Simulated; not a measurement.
Born–Oppenheimer molecular dynamics of C$_{3}$H$_{6}$S (10 atoms, charge 0, multiplicity 1). It starts at the highest image of a converged band. Of that band: Beside the main top the profile has a ripple of under 15 meV (maxima at images 4, 8), which may be a very shallow well or noise. Neighbouring images differ by up to 2.1 eV, so the band resolves the path poorly. A vibrational analysis at the climbing image gives one clearly imaginary mode, 1967i cm⁻¹: a first-order saddle point.

All numbers below come from RKS PBE0-D4/6-31G.

```json
{
  "ensemble": "NVE (velocity Verlet)",
  "time step": "0.5 fs",
  "steps asked": "200",
  "starting velocities drawn for": "100 K",
  "seed": "7687"
}
```

Frames 2.5 fs apart, positions in Å, forces in eV/Å.

Velocities at 45.0 fs (Å/ps):

```
C -4.55 -1.67 3.32
C -1.33 -0.86 -16.68
C -1.88 -5.40 7.81
S 4.77 2.67 -1.34
H -11.00 14.68 1.95
H 25.84 16.95 18.29
H 25.54 0.53 18.35
H -74.90 -14.53 58.14
H -2.84 -0.45 -10.14
H -21.87 -7.51 22.16
```

```xyz
10
Properties=species:S:1:pos:R:3:forces:R:3 time_fs=45.0 energy_less_start_eV=-0.886 T=952
C -0.711 0.918 0.125 1.05 1.68 -0.58
C 0.596 0.244 0.454 -1.82 -1.61 -0.09
C 0.605 -1.089 0.199 3.28 0.14 -1.63
S 0.289 -1.733 -1.682 0.93 0.78 1.92
H -1.124 0.409 -0.728 -0.58 -0.26 -0.33
H -1.301 0.765 1.009 -0.79 -0.13 0.46
H -0.768 2.002 -0.091 0.59 -0.35 0.10
H -0.871 -1.952 -1.121 -2.28 -0.92 -0.18
H 1.310 0.583 1.177 -0.10 0.56 0.85
H 1.342 -1.732 0.708 -0.28 0.09 -0.51
10
Properties=species:S:1:pos:R:3:forces:R:3 time_fs=47.5 energy_less_start_eV=-0.675 T=753
C -0.720 0.918 0.132 1.10 1.36 -0.50
C 0.588 0.238 0.413 -0.97 -1.46 1.23
C 0.608 -1.102 0.214 2.39 0.57 -2.34
S 0.300 -1.726 -1.682 -3.14 -0.24 3.70
H -1.170 0.438 -0.731 -0.53 -0.06 0.10
H -1.262 0.802 1.068 -0.63 -0.20 -0.05
H -0.689 1.996 -0.045 0.25 0.08 -0.18
H -1.071 -2.004 -1.004 1.86 -0.01 -1.93
H 1.296 0.597 1.173 -0.63 0.26 0.19
H 1.284 -1.751 0.750 0.32 -0.30 -0.23
10
Properties=species:S:1:pos:R:3:forces:R:3 time_fs=50.0 energy_less_start_eV=-0.415 T=503
C -0.723 0.925 0.136 0.32 0.71 -0.28
C 0.576 0.225 0.378 -0.45 -0.99 2.38
C 0.623 -1.112 0.217 1.77 0.41 -2.78
S 0.306 -1.719 -1.677 -3.73 -0.58 3.80
H -1.246 0.465 -0.727 -0.05 0.38 0.70
H -1.258 0.828 1.121 -0.03 -0.09 -1.02
H -0.596 1.994 -0.009 -0.12 0.32 -0.35
H -1.176 -2.061 -0.996 2.55 0.25 -2.01
H 1.246 0.626 1.181 -0.81 -0.13 -0.32
H 1.243 -1.786 0.777 0.55 -0.30 -0.12
10
Properties=species:S:1:pos:R:3:forces:R:3 time_fs=52.5 energy_less_start_eV=-0.841 T=914
C -0.724 0.936 0.139 0.26 0.97 -0.55
C 0.561 0.206 0.354 -0.74 -0.60 2.58
C 0.647 -1.121 0.207 1.63 -0.47 -2.54
S 0.305 -1.714 -1.663 -3.34 -0.70 3.29
H -1.327 0.513 -0.687 0.20 0.40 0.41
H -1.258 0.849 1.119 0.10 0.01 -0.77
H -0.510 2.007 0.007 -0.48 -0.09 -0.32
H -1.131 -2.103 -1.106 2.32 0.32 -1.62
H 1.152 0.649 1.174 -0.17 -0.21 0.01
H 1.232 -1.834 0.795 0.22 0.37 -0.48
10
Properties=species:S:1:pos:R:3:forces:R:3 time_fs=55.0 energy_less_start_eV=-1.396 T=1445
C -0.724 0.951 0.139 0.83 1.20 -1.18
C 0.542 0.185 0.344 -1.19 -0.45 2.23
C 0.679 -1.131 0.184 0.97 -0.68 -2.29
S 0.298 -1.709 -1.645 -0.32 -0.01 1.74
H -1.397 0.582 -0.625 0.08 0.05 -0.51
H -1.255 0.870 1.077 -0.22 0.07 0.53
H -0.452 2.017 0.004 -0.64 -0.27 -0.24
H -0.959 -2.129 -1.310 -0.36 -0.38 -0.35
H 1.049 0.660 1.170 0.63 -0.16 0.62
H 1.236 -1.863 0.786 0.22 0.62 -0.54
10
Properties=species:S:1:pos:R:3:forces:R:3 time_fs=57.5 energy_less_start_eV=-1.180 T=1245
C -0.720 0.973 0.133 0.28 0.42 -1.16
C 0.518 0.161 0.345 -0.97 -0.20 2.36
C 0.715 -1.145 0.149 -0.38 0.20 -2.14
S 0.291 -1.705 -1.622 4.93 2.00 0.25
H -1.461 0.655 -0.590 0.30 -0.16 -0.79
H -1.263 0.895 1.062 -0.11 0.20 0.81
H -0.430 2.014 -0.013 -0.40 0.24 -0.17
H -0.828 -2.188 -1.533 -5.03 -2.31 0.65
H 0.980 0.660 1.197 0.75 -0.52 0.30
H 1.255 -1.859 0.747 0.64 0.14 -0.10
10
Properties=species:S:1:pos:R:3:forces:R:3 time_fs=60.0 energy_less_start_eV=-1.591 T=1635
C -0.715 0.996 0.121 -1.12 -0.46 -0.27
C 0.489 0.137 0.357 -0.40 -0.04 2.43
C 0.750 -1.157 0.104 -1.29 1.02 -1.18
S 0.291 -1.697 -1.599 0.21 -0.30 -0.86
H -1.505 0.720 -0.599 0.86 -0.24 -0.32
H -1.275 0.933 1.087 0.45 0.34 -0.29
H -0.431 2.024 -0.041 0.00 0.56 -0.08
H -0.929 -2.356 -1.723 0.12 0.03 0.85
H 0.954 0.628 1.241 0.47 -0.83 -0.35
H 1.310 -1.845 0.700 0.70 -0.08 0.07
10
Properties=species:S:1:pos:R:3:forces:R:3 time_fs=62.5 energy_less_start_eV=-1.225 T=1285
C -0.714 1.018 0.108 -0.98 -0.17 0.34
C 0.458 0.111 0.382 -0.02 -0.25 1.63
C 0.779 -1.165 0.054 -1.17 1.11 0.62
S 0.292 -1.690 -1.578 -1.66 -1.63 -2.59
H -1.501 0.769 -0.628 0.82 -0.43 -0.08
H -1.263 0.990 1.099 0.41 0.32 -0.76
H -0.433 2.062 -0.073 0.19 -0.12 0.09
H -1.049 -2.532 -1.861 2.05 1.27 1.44
H 0.957 0.550 1.267 0.30 -0.53 -0.32
H 1.404 -1.831 0.655 0.05 0.43 -0.36
10
Properties=species:S:1:pos:R:3:forces:R:3 time_fs=65.0 energy_less_start_eV=-0.969 T=1038
C -0.719 1.038 0.097 0.56 0.09 0.44
C 0.426 0.085 0.414 0.22 -0.59 0.26
C 0.802 -1.167 0.006 -1.04 1.49 2.19
S 0.290 -1.686 -1.562 -1.87 -1.98 -4.03
H -1.450 0.792 -0.665 0.17 -0.63 -0.27
H -1.230 1.066 1.071 -0.35 0.20 -0.12
H -0.424 2.095 -0.100 0.33 -0.67 0.12
H -1.054 -2.637 -1.915 2.09 1.44 1.65
H 0.978 0.443 1.278 0.24 0.12 0.25
H 1.501 -1.794 0.589 -0.36 0.54 -0.49
10
Properties=species:S:1:pos:R:3:forces:R:3 time_fs=67.5 energy_less_start_eV=-1.128 T=1191
C -0.720 1.059 0.088 1.51 -0.73 0.31
C 0.396 0.056 0.448 0.76 -0.44 -0.33
C 0.820 -1.161 -0.031 -1.40 2.14 2.99
S 0.285 -1.685 -1.553 -1.78 -1.99 -5.15
H -1.387 0.779 -0.715 -0.15 -0.49 -0.10
H -1.219 1.154 1.036 -1.02 0.07 0.48
H -0.395 2.091 -0.122 0.58 -0.38 -0.09
H -0.934 -2.656 -1.870 1.74 1.30 1.71
H 1.013 0.340 1.300 -0.17 0.48 0.26
H 1.581 -1.729 0.497 -0.07 0.05 -0.07
10
Properties=species:S:1:pos:R:3:forces:R:3 time_fs=70.0 energy_less_start_eV=-1.515 T=1561
C -0.715 1.076 0.080 0.89 -1.80 0.85
C 0.370 0.025 0.481 1.27 0.33 -0.04
C 0.830 -1.145 -0.053 -1.45 2.02 2.98
S 0.276 -1.688 -1.554 0.01 -0.28 -5.11
H -1.331 0.739 -0.769 0.04 0.00 0.55
H -1.262 1.245 1.021 -0.58 -0.20 -0.40
H -0.331 2.066 -0.148 0.70 0.06 -0.27
H -0.719 -2.605 -1.726 -0.34 -0.45 1.31
H 1.036 0.265 1.335 -0.75 0.56 -0.13
H 1.657 -1.659 0.400 0.20 -0.24 0.26
10
Properties=species:S:1:pos:R:3:forces:R:3 time_fs=72.5 energy_less_start_eV=-1.429 T=1486
C -0.705 1.084 0.077 0.57 -1.75 1.16
C 0.349 -0.005 0.513 0.89 1.49 0.25
C 0.834 -1.119 -0.061 -0.21 0.74 2.15
S 0.268 -1.691 -1.564 2.98 3.55 -4.57
H -1.274 0.698 -0.793 0.02 0.35 0.62
H -1.338 1.325 0.984 0.24 -0.42 -1.10
H -0.228 2.039 -0.190 0.26 -0.35 -0.07
H -0.538 -2.601 -1.501 -3.61 -4.27 1.30
H 1.017 0.223 1.365 -0.76 0.60 0.02
H 1.739 -1.600 0.317 -0.40 0.06 0.24
```

Of the whole run (100 fs, mean temperature of the second half 1265 K): The conserved energy stayed within 0.81 meV per atom of its start (net change -0.52 meV per atom), so the integration is sound. The system heated up, since it started high on the potential surface and ran downhill. A run of 0.1 ps of so small a system gives no equilibrium averages. The orbitals stay closed-shell, which can raise the energy where a bond breaks towards radicals; this wasn't checked here. Limits of this set-up: no polarisation functions.

Run time: 7.9 min on 1 thread of Arm Neoverse V1, on a shared host, peak memory 0.12 GiB.
